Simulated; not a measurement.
The input, for the program:

```yaml
crystal:
  periodic: [false, false, false]
  atoms:
    - {symbol: Mg, position_ang: [0.000000, 0.000000, 0.379714]}
    - {symbol: Mg, position_ang: [0.000000, 0.000000, -2.266150]}
    - {symbol: H, position_ang: [0.000000, 0.000000, 1.886436]}
basis:
  gaussian: {orbitals: cc-pVDZ}
magnetization: {spin_polarized: false, initial_magnetization: 1}
correlation: {active_space: {window: {electrons: 7, orbitals: 5}}}
scf: {lower_state_search: off}
```

```sh
$ dft run in.yaml --threads 1 --pin off --events-out ev --progress --plain --max-ram 2393MiB
```

Q: Roughly how long does this take on 1 thread of Arm Neoverse V1, shared host, and how much host memory?

A: 0.61 s wall and 0.05 GiB.

```
these checks for a lower state are left out or cut short: stability, starts, cluster_reference, orbital_swaps, neighbouring_geometries, increment
370 factors; integrals over basis functions are off by at most 1.2e-3 eV
mean field evaluation 1: about -10876.5873 eV, gradient 6.3e0 eV
mean field evaluation 2: about -10876.6449 eV, gradient 6.5e0 eV
mean field evaluation 4: about -10877.4497 eV, gradient 1.0e0 eV
mean field evaluation 8: about -10877.5218 eV, gradient 9.7e-2 eV
mean field -10877.52245661 eV, -399.7415772309 hartree, gradient 3.3e-6 eV, S^2 0.750000; 0 other end points of the search recorded, 0 dependent functions left out
reference -10877.52245661 eV, -399.7415772309 hartree; 13, 12 occupied and 28, 29 virtual orbitals, 370 factors
state -10877.84882623 eV, -399.7535710933 hartree
Total energy: -10877.84882623 eV, -399.7535710933 hartree
Checks for a lower state left out: stability, starts, cluster_reference, orbital_swaps, neighbouring_geometries, increment
```

Natural occupations: 2.0000 2.0000 1.9441 0.9964 0.0596.
